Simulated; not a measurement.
in.yaml

```yaml
crystal:
  periodic: [false, false, false]
  atoms:
    - {symbol: N, position_ang: [0.000000, -0.294753, 1.597255]}
    - {symbol: O, position_ang: [0.000000, 0.427443, 0.529787]}
    - {symbol: Si, position_ang: [0.000000, -0.096502, -1.098380]}
basis:
  gaussian: {orbitals: cc-pVDZ}
total_charge: 1
magnetization: {spin_polarized: false, initial_magnetization: 4}
correlation: {method: sc_nevpt2, electrons: valence, active_space: {window: {electrons: 8, orbitals: 6}, states: [{multiplicity: 5, weights: [0.5, 1, 1]}], root: 2}}
scf: {lower_state_search: off}
```

```sh
$ dft run in.yaml --threads 1 --pin off --events-out ev --progress --plain --max-ram 2393MiB
```

Output:

```
these checks for a lower state are left out or cut short: stability, starts, cluster_reference, orbital_swaps, neighbouring_geometries, increment
842 factors; integrals over basis functions are off by at most 1.2e-7 eV
mean field evaluation 1: about -11361.2865 eV, gradient 4.1e1 eV
mean field evaluation 2: about -11361.4137 eV, gradient 4.1e1 eV
mean field evaluation 4: about -11366.0826 eV, gradient 1.5e1 eV
mean field evaluation 8: about -11367.1590 eV, gradient 9.8e-1 eV
mean field evaluation 16: about -11367.2012 eV, gradient 6.6e-6 eV
mean field -11367.20120997 eV, -417.7369395006 hartree, gradient 6.6e-6 eV, S^2 6.000000; 0 other end points of the search recorded, 0 dependent functions left out
reference -11367.20120997 eV, -417.7369395006 hartree; 16, 12 occupied and 30, 34 virtual orbitals, 842 factors
state -11365.67676930 eV, -417.6809173392 hartree
state -11364.90978138 eV, -417.6527310530 hartree
state -11364.71732556 eV, -417.6456584321 hartree
state -11365.67676930 eV, -417.6809173392 hartree; corrected -11375.14835838 eV, -418.0289918181 hartree
state -11364.90978138 eV, -417.6527310530 hartree; corrected -11372.79448100 eV, -417.9424884199 hartree
state -11364.71732556 eV, -417.6456584321 hartree; corrected -11373.90487807 eV, -417.9832947594 hartree
Total energy: -11373.90487807 eV, -417.9832947594 hartree
Checks for a lower state left out: stability, starts, cluster_reference, orbital_swaps, neighbouring_geometries, increment
```

Natural occupations, averaged over the states: 1.7942 1.5995 1.5963 1.0061 1.0037 1.0002.

Before any correction even the lowest state lies above the reference determinant, by 1.52 eV, so the averaged orbitals or the space serve it badly. The correction changes the order of the states.

Ran on 1 thread of Arm Neoverse V1, shared host: 1.1 s wall, 0.16 GiB peak host memory.
